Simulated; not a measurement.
Input file:

```yaml
crystal:
  periodic: [false, false, false]
  atoms:
    - {symbol: Si, position_ang: [0.000000, 0.000000, 0.469659]}
    - {symbol: C, position_ang: [0.000000, 0.000000, -1.304890]}
    - {symbol: H, position_ang: [0.000000, 1.271280, 1.231239]}
    - {symbol: H, position_ang: [0.000000, -1.271280, 1.231239]}
basis:
  gaussian: {orbitals: cc-pVTZ}
magnetization: {spin_polarized: false}
correlation: {method: ccsdt_q, electrons: outside_noble_gas}
```

```sh
$ dft run in.yaml --threads 2 --pin off --events-out ev --progress --plain --max-ram 24576MiB --backend cuda --devices 0, --max-vram 18GiB
```

Output:

```
1145 factors; integrals over basis functions are off by at most 2.3e-7 eV
mean field evaluation 1: about -8917.8656 eV, gradient 1.3e1 eV
mean field evaluation 2: about -8917.8697 eV, gradient 1.3e1 eV
mean field evaluation 4: about -8918.9862 eV, gradient 3.1e0 eV
mean field evaluation 8: about -8919.0365 eV, gradient 1.7e-1 eV
mean field evaluation 16: about -8919.0278 eV, gradient 4.9e-1 eV
mean field evaluation 32: about -8914.4258 eV, gradient 3.4e0 eV
mean field -8919.03689925 eV, -327.7685605070 hartree, gradient 6.7e-6 eV, S^2 0.000000; 1 other end points of the search recorded, 0 dependent functions left out; unrestricted orbitals would lower it
determinant -8919.03689925 eV, -327.7685605070 hartree, with singles and doubles -8926.77776905 eV, -328.0530322252 hartree
determinant -8916.43865526 eV, -327.6730768015 hartree, with singles and doubles -8923.87870835 eV, -327.9464937097 hartree
6 core orbitals not correlated: weight in the atoms' cores, before any rotation towards them, 1.000 or more for the frozen orbitals, at most 0.000 for the correlated occupied ones
reference -8919.03689925 eV, -327.7685605070 hartree; 5, 5 occupied and 81, 81 virtual orbitals, 1145 factors
second order -6.52851873 eV of doubles, -0.00000000 eV of singles
cycle   1  -7.14087127 eV  change   -6.1e-1 eV  update   1.0e-1
cycle   2  -7.68049256 eV  change   -5.4e-1 eV  update   5.7e-2
cycle   3  -8.03651878 eV  change   -3.6e-1 eV  update   3.5e-2
cycle   4  -7.99186174 eV  change    4.5e-2 eV  update   1.3e-2
cycle   5  -7.99837245 eV  change   -6.5e-3 eV  update   9.4e-3
cycle   6  -8.01310048 eV  change   -1.5e-2 eV  update   4.5e-3
cycle   7  -8.01766586 eV  change   -4.6e-3 eV  update   3.1e-3
cycle   8  -8.01308571 eV  change    4.6e-3 eV  update   1.6e-3
cycle   9  -8.01506279 eV  change   -2.0e-3 eV  update   9.7e-4
cycle  10  -8.01598275 eV  change   -9.2e-4 eV  update   5.1e-4
cycle  11  -8.01510164 eV  change    8.8e-4 eV  update   3.1e-4
cycle  12  -8.01542254 eV  change   -3.2e-4 eV  update   2.0e-4
cycle  13  -8.01547081 eV  change   -4.8e-5 eV  update   1.2e-4
cycle  14  -8.01559083 eV  change   -1.2e-4 eV  update   7.5e-5
cycle  15  -8.01567391 eV  change   -8.3e-5 eV  update   4.2e-5
cycle  16  -8.01567684 eV  change   -2.9e-6 eV  update   2.7e-5
cycle  17  -8.01565316 eV  change    2.4e-5 eV  update   1.7e-5
cycle  18  -8.01564907 eV  change    4.1e-6 eV  update   1.0e-5
cycle  19  -8.01565272 eV  change   -3.7e-6 eV  update   6.1e-6
cycle  20  -8.01565687 eV  change   -4.1e-6 eV  update   3.9e-6
cycle  21  -8.01566427 eV  change   -7.4e-6 eV  update   2.7e-6
cycle  22  -8.01566652 eV  change   -2.2e-6 eV  update   1.7e-6
cycle  23  -8.01566574 eV  change    7.8e-7 eV  update   1.2e-6
perturbative correction -0.03423699 eV, -0.0012581862 hartree
Total energy: -8927.08680198 eV, -328.0643889759 hartree
```

The T1 diagnostic is 0.026.

Ran on 2 threads of AMD EPYC 7R13 with a shared H100 80 GB, shared host: 4 min wall, 0.87 GiB peak host memory.
